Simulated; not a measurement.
Born–Oppenheimer molecular dynamics of BH$_{7}$NP (10 atoms, charge 0, multiplicity 1). It starts at the highest image of a converged band. Of that band: Neighbouring images differ by up to 1.5 eV, so the band resolves the path poorly. A vibrational analysis at the climbing image gives one clearly imaginary mode, 1153i cm⁻¹: a first-order saddle point.

Method: RKS revPBE-D4/6-31G*.

```yaml
ensemble: NVE (velocity Verlet)
time_step: 0.5 fs
steps_asked: 200
starting_velocities_drawn_for: 300 K
seed: 6457
```

Frames 5 fs apart, positions in Å, forces in eV/Å.

Velocities at 10 fs (Å/ps):

```
B -1.09 5.55 -7.54
N 1.48 1.31 3.98
H -14.82 -11.29 3.71
H -9.92 -3.15 -5.57
H 5.39 -13.91 8.76
H 0.01 -15.15 9.57
P -0.17 1.54 -1.65
H -2.72 -4.62 -2.35
H -0.70 -11.90 5.17
H 19.28 -64.98 56.94
```

```xyz
10
Properties=species:S:1:pos:R:3:forces:R:3 time_fs=10 energy_less_start_eV=-0.240 T=533
B 0.016 0.194 0.372 0.84 2.27 -1.61
N -0.009 -0.265 1.859 -1.63 0.58 0.67
H -0.862 -0.805 2.094 0.59 0.03 0.05
H 0.790 -0.510 2.430 0.53 -0.04 0.16
H 1.061 0.422 -0.179 0.48 -0.62 0.31
H -0.785 -0.337 -0.271 -0.99 -0.63 -0.70
P -0.541 2.374 0.324 -0.49 -0.77 -0.15
H -1.786 2.494 1.063 0.07 -0.12 -0.10
H 0.170 3.053 1.370 0.30 -0.21 0.16
H -0.300 0.800 1.850 0.28 -0.49 1.23
10
Properties=species:S:1:pos:R:3:forces:R:3 time_fs=15 energy_less_start_eV=-1.002 T=1266
B 0.014 0.244 0.318 -0.73 1.10 -0.64
N -0.015 -0.269 1.881 0.48 1.90 1.35
H -0.822 -0.840 2.102 -0.27 -0.76 0.11
H 0.828 -0.561 2.429 -0.37 -0.40 -0.78
H 1.146 0.286 -0.114 -0.03 -0.32 0.06
H -0.848 -0.453 -0.277 0.68 0.61 0.25
P -0.543 2.378 0.315 0.14 -1.10 -0.29
H -1.789 2.452 1.043 0.03 -0.21 0.04
H 0.199 2.965 1.415 0.07 -0.34 -0.02
H -0.241 0.656 2.317 0.00 -0.49 -0.07
10
Properties=species:S:1:pos:R:3:forces:R:3 time_fs=20 energy_less_start_eV=-1.026 T=1292
B 0.002 0.320 0.251 0.33 0.34 0.99
N -0.022 -0.254 1.927 -1.25 1.00 2.80
H -0.771 -0.983 2.113 0.67 0.78 -0.42
H 0.839 -0.690 2.292 0.24 -0.13 -0.55
H 1.212 0.087 -0.030 -0.92 0.49 -0.03
H -0.806 -0.459 -0.258 0.19 0.51 -0.06
P -0.545 2.374 0.304 0.71 -1.06 -0.24
H -1.785 2.360 1.032 0.01 -0.25 0.12
H 0.246 2.800 1.456 -0.19 -0.22 -0.22
H -0.204 0.497 2.747 0.22 -1.46 -2.39
10
Properties=species:S:1:pos:R:3:forces:R:3 time_fs=25 energy_less_start_eV=-0.825 T=1095
B -0.005 0.407 0.205 -0.08 0.49 1.65
N -0.036 -0.231 2.000 1.40 -2.49 -1.57
H -0.664 -1.026 2.047 -1.18 -0.25 -0.32
H 0.848 -0.816 2.013 -0.41 1.25 0.25
H 1.111 -0.007 0.040 0.55 0.71 -0.41
H -0.747 -0.374 -0.261 -0.97 -0.34 -0.46
P -0.541 2.362 0.290 0.35 -0.82 -0.23
H -1.772 2.212 1.044 0.21 -0.13 -0.07
H 0.258 2.590 1.458 0.01 0.24 0.12
H -0.146 0.171 2.906 0.12 1.35 1.04
10
Properties=species:S:1:pos:R:3:forces:R:3 time_fs=30 energy_less_start_eV=-0.525 T=808
B -0.015 0.499 0.191 -0.99 -1.78 0.12
N -0.038 -0.247 2.059 -1.40 -0.98 0.47
H -0.734 -1.039 1.921 0.49 1.19 0.61
H 0.827 -0.721 1.799 0.65 0.06 0.89
H 1.101 0.060 0.022 0.31 0.60 -0.26
H -0.847 -0.312 -0.335 0.50 0.74 0.54
P -0.534 2.343 0.275 0.25 0.14 0.39
H -1.718 2.036 1.041 -0.02 0.13 -0.11
H 0.265 2.433 1.475 -0.06 0.54 -0.07
H -0.071 0.088 3.110 0.26 -0.64 -2.58
10
Properties=species:S:1:pos:R:3:forces:R:3 time_fs=35 energy_less_start_eV=-0.328 T=614
B -0.041 0.556 0.182 1.43 -1.49 -0.08
N -0.050 -0.281 2.104 2.10 1.16 -2.01
H -0.786 -0.901 1.906 -1.01 -1.55 0.08
H 0.879 -0.579 1.770 -0.59 -0.69 0.23
H 1.153 0.262 -0.051 -0.67 0.12 0.15
H -0.876 -0.130 -0.314 -0.24 -0.70 -0.04
P -0.526 2.326 0.263 -0.24 1.43 0.86
H -1.671 1.892 1.016 -0.29 0.46 -0.01
H 0.260 2.402 1.478 -0.07 0.63 -0.18
H 0.063 -0.024 3.062 -0.43 0.62 1.01
10
Properties=species:S:1:pos:R:3:forces:R:3 time_fs=40 energy_less_start_eV=-0.111 T=407
B -0.043 0.580 0.172 0.09 -1.41 0.08
N -0.045 -0.305 2.119 -1.16 0.53 0.62
H -0.891 -0.942 1.962 1.97 0.59 0.50
H 0.866 -0.609 1.799 0.09 -1.20 -0.12
H 1.102 0.482 -0.102 0.74 -0.86 0.01
H -0.937 -0.081 -0.291 0.27 -0.63 -0.03
P -0.520 2.320 0.258 -1.25 2.00 0.68
H -1.683 1.858 0.985 -0.15 0.74 0.02
H 0.244 2.515 1.450 0.10 0.45 0.11
H 0.088 -0.021 3.149 -0.68 -0.21 -1.87
10
Properties=species:S:1:pos:R:3:forces:R:3 time_fs=45 energy_less_start_eV=-0.523 T=804
B -0.037 0.572 0.163 0.40 -1.72 0.11
N -0.042 -0.321 2.123 2.03 0.68 -1.54
H -0.756 -0.988 2.091 -1.98 -1.44 -0.13
H 0.806 -0.860 1.843 -0.22 0.47 0.81
H 1.156 0.520 -0.138 -0.34 -0.80 0.25
H -0.941 -0.174 -0.277 0.92 0.24 0.17
P -0.523 2.329 0.257 -1.00 1.73 0.59
H -1.734 1.992 0.962 -0.07 0.58 0.11
H 0.238 2.729 1.429 -0.18 -0.03 -0.27
H -0.004 0.029 3.083 0.43 0.30 -0.11
10
Properties=species:S:1:pos:R:3:forces:R:3 time_fs=50 energy_less_start_eV=-0.702 T=978
B -0.021 0.530 0.160 1.29 -0.05 1.43
N -0.027 -0.341 2.097 -1.39 -2.22 0.66
H -0.799 -1.117 2.212 0.75 2.12 -0.35
H 0.736 -1.045 2.043 0.57 0.91 0.27
H 1.163 0.379 -0.122 -0.28 -0.12 0.21
H -0.783 -0.254 -0.245 -0.75 -0.56 -0.56
P -0.534 2.350 0.261 -0.65 0.69 0.01
H -1.798 2.258 0.959 0.21 0.09 -0.04
H 0.202 2.940 1.356 -0.01 -0.31 -0.12
H -0.006 0.140 3.054 0.27 -0.54 -1.48
10
Properties=species:S:1:pos:R:3:forces:R:3 time_fs=55 energy_less_start_eV=-0.813 T=1085
B 0.013 0.480 0.186 -1.16 -0.91 1.31
N -0.022 -0.394 2.069 2.60 1.41 0.20
H -0.819 -0.928 2.267 -2.14 -1.15 0.15
H 0.770 -1.032 2.291 -0.16 0.12 -0.65
H 1.137 0.204 -0.065 0.76 0.40 -0.08
H -0.730 -0.394 -0.305 0.02 0.92 0.14
P -0.550 2.377 0.265 -0.29 -0.27 -0.67
H -1.816 2.542 0.947 0.22 -0.49 -0.10
H 0.170 3.086 1.262 0.41 -0.21 0.27
H 0.056 0.274 2.861 -0.27 0.19 -0.56
10
Properties=species:S:1:pos:R:3:forces:R:3 time_fs=60 energy_less_start_eV=-0.550 T=832
B 0.032 0.413 0.240 0.23 -0.46 0.95
N 0.000 -0.439 2.038 -2.09 2.70 1.19
H -1.010 -0.794 2.293 2.48 0.16 -0.50
H 0.781 -0.992 2.420 -0.42 -0.68 -0.38
H 1.223 0.127 -0.012 -0.61 0.84 0.12
H -0.700 -0.365 -0.351 -0.19 0.46 0.10
P -0.567 2.402 0.265 0.98 -0.62 -0.52
H -1.793 2.719 0.919 -0.22 -0.62 0.22
H 0.216 3.170 1.211 0.05 -0.48 -0.09
H 0.071 0.455 2.646 -0.21 -1.31 -1.10
10
Properties=species:S:1:pos:R:3:forces:R:3 time_fs=65 energy_less_start_eV=-0.502 T=785
B 0.052 0.338 0.316 -0.49 0.74 0.45
N 0.004 -0.451 2.018 1.85 2.27 -1.87
H -0.894 -0.704 2.255 -2.96 -1.23 0.74
H 0.701 -1.066 2.447 0.22 0.18 -0.22
H 1.217 0.229 0.060 0.25 0.28 -0.09
H -0.721 -0.239 -0.383 -0.28 -0.37 -0.07
P -0.578 2.423 0.260 0.87 -1.19 -0.30
H -1.805 2.752 0.936 0.09 -0.48 0.25
H 0.282 3.154 1.154 -0.07 -0.17 0.13
H 0.067 0.542 2.272 0.52 -0.06 0.99
```

Of the whole run (100 fs, mean temperature of the second half 903 K): The conserved energy stayed within 0.37 meV per atom of its start (net change 0.13 meV per atom), so the integration is sound. The kinetic energy rose, since the run started high on the potential surface and went downhill. A run of 0.1 ps of so small a system gives no equilibrium averages. The orbitals stay closed-shell, which can raise the energy where a bond breaks towards radicals; this wasn't checked here.

Time of the run: 6.3 min on 1 thread of Arm Neoverse V1 (shared host), peak memory 0.12 GiB.
